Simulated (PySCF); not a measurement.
One of the candidates below gave these computed data.

All candidates are C5H6O.

| technique | computed result |
| --- | --- |
| Polarisability | 65.3 au [CAM-B3LYP/def2-SVPD] |
| UV, strongest line | among the 8 lowest singlet transitions: S3 at 5.60 eV (221 nm, f = 0.489) [TDDFT CAM-B3LYP/def2-SVPD] |
| Triplet | lowest triplet excitation (Tamm–Dancoff): 2.98 eV [TDA CAM-B3LYP/def2-SVPD] |
| Dipole | 2.64 D [CAM-B3LYP/def2-SVPD] |
| XPS | C1s 290.7 (×2), C1s 290.8 (×2), C1s 293.0, O1s 537.0 eV [ΔSCF SCAN, pcX-2 on the ionised atom, pcseg-1 elsewhere, spin-free X2C] |
| Rotational structure | rotational constants A, B, C: 10.360, 2.312, 1.890 GHz [GFN2-xTB] |

The electronic properties come from PySCF, for the isolated species, density fitting. Levels stand in brackets. Isolated species at its GFN2-xTB geometry (one conformer only).

Problem. Which candidate is it?
A. `C=CC(=O)C=C`
B. `COC=C1C=C1`
C. `O=C1C=CCC1`

Solution. A. It is `C=CC(=O)C=C`. Numbering: `[CH2:1]=[CH:2][C:3](=[O:4])[CH:5]=[CH2:6]`. Its formula, C5H6O, gives 3 degrees of unsaturation: 0 rings and 3 π bonds in the structure found. The core levels belong to: C1s 290.7 eV, terminal =CH2 carbon [C1/C6]; C1s 290.8 eV, alkene CH carbon [C2/C5]; C1s 293.0 eV, ketone carbonyl carbon [C3]; O1s 537.0 eV, ketone oxygen [O4]. The optimised geometry has point group C2v and is an asymmetric top.

The others, at the same levels:
- `O=C1C=CCC1` fails: its computed lowest triplet excitation (Tamm–Dancoff) is 3.55 eV (against 2.98 eV), strongest line among the 8 lowest singlet transitions is S2 at 6.26 eV (198 nm, f = 0.327) (against S3 at 5.60 eV) and static isotropic polarisability is 58.8 au (against 65.3 au).
- `COC=C1C=C1` fails: its computed strongest line among the 8 lowest singlet transitions is S7 at 6.68 eV (186 nm, f = 0.268) (against S3 at 5.60 eV), static isotropic polarisability is 61.6 au (against 65.3 au) and rotational constant A is 9.595 GHz (against 10.360 GHz).

Each candidate is one conformer, not necessarily the lowest. The conformers computed, where there is a choice (atom-mapped SMILES and torsion angles):
- `[CH2:1]=[CH:2][C:3](=[O:4])[CH:5]=[CH2:6]`: C1–C2–C3–O4 0°, C2–C3–C5–C6 180°
- `[CH3:1][O:2][CH:3]=[C:4]1[CH:5]=[CH:6]1`: C1–O2–C3–C4 0°

Cost: 4 timed runs behind this (inputs of 12 atoms) took 20 to 55 s of wall time each, on one thread of Arm Neoverse V1 (where recorded). Some hosts were shared with other jobs, which can slow a run.
